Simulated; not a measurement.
Basis-set extrapolation for C₇H₈, SMILES `C1[C@H]2[C@@H]3[C@H]2[C@@H]2[C@H]1[C@H]32` (PBE0-D4/def2-TZVP geometry, frozen core). Multiplicity 1, RHF reference.

```json
{"": "HF", "def2-TZVPP": "-269.710612", "def2-QZVPP": "-269.722064"}
{"": "MP2 correlation", "def2-TZVPP": "-1.143401", "def2-QZVPP": "-1.213709"}
{"": "CCSD(T) correlation", "def2-TZVPP": "-1.234577", "def2-QZVPP": "not run"}
```

Energies in hartree. Use E(X) = E(∞) + A·exp(−7.88·√X) for Hartree–Fock and E(X) = E(∞) + B·X^(−2.97) for correlation, with X = 3 and 4, and add CCSD(T) minus MP2 of the smaller set to the MP2 limit.

**Question.** What is the CCSD(T) energy at the basis-set limit?

**Answer.** HF limit: -269.722064 + (-0.011452) × 0.13774 = -269.72364. MP2 limit: -1.213709 + (-0.070308) × 0.74074 = -1.26579. Higher-order term: -1.234577 − (-1.143401) = -0.09118. Total: -271.08061 hartree, 85.0 kcal/mol below CCSD(T)/def2-TZVPP.

Wall-clock times of runs on this molecule (15 atoms): PBE0-D4/def2-TZVPP single point, 2.5 s; PBE0-D4/def2-TZVP vibrational analysis, 3.8 min. They ran on one NVIDIA H100 GPU, with 2 threads of AMD EPYC 7R13. The hosts and some GPUs were shared with other jobs. The program was a development build.
